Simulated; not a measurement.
A made-up structure of C₃H₅N, closed shell:

```tsv
atom	x (Å)	y (Å)	z (Å)
N1	-0.4173	-0.8939	0.6710
C2	0.1358	0.2185	-0.1332
C3	0.9539	-0.7676	0.0554
C4	-0.1680	1.4602	-0.5702
H5	0.4618	1.8821	-1.3111
H6	-1.1979	1.6848	-0.6824
H7	1.9198	-1.2254	-0.0472
H8	-0.5407	-0.7724	1.6762
H9	-1.1096	-1.5171	0.2554
```

It is relaxed with PBE-D4/def2-SVP and then PBE0-D4/def2-TZVP. Atoms count as bonded within 1.22 times the sum of their covalent radii (H–H: 0.88 Å). The end point is not checked to be a true minimum.

(1) Does its bonding change? (A judgement: the text doesn't fix the answer.)

Answers

(1) Computed: No: no bond forms or breaks.

Where it ends: The first stage lowers the energy by 0.70 eV in 10 steps. It ends as C₃H₅N ([CH2][C]1[CH][NH2]1):
```
9
angstrom
N -0.3706 -0.8861 0.5574
C 0.2201 0.1412 -0.3192
C 0.9503 -1.0203 -0.2183
C -0.2199 1.3480 -0.6604
H 0.3960 1.9973 -1.2670
H -1.2028 1.6869 -0.3651
H 1.8282 -1.1156 0.4117
H -0.4189 -0.6304 1.5383
H -1.1447 -1.4518 0.2365
```

Labels in which every atom is bracketed show which atoms are joined, not bond orders.

For scale, one of the runs: PBE0-D4/def2-TZVP relaxation, 154 basis functions, launched by `dft run in.yaml --threads 2 --pin off --events-out ev --progress --plain --max-ram 4352MiB`. The run took about 35 s on 2 CPU threads of an Arm Neoverse V1 (shared host).
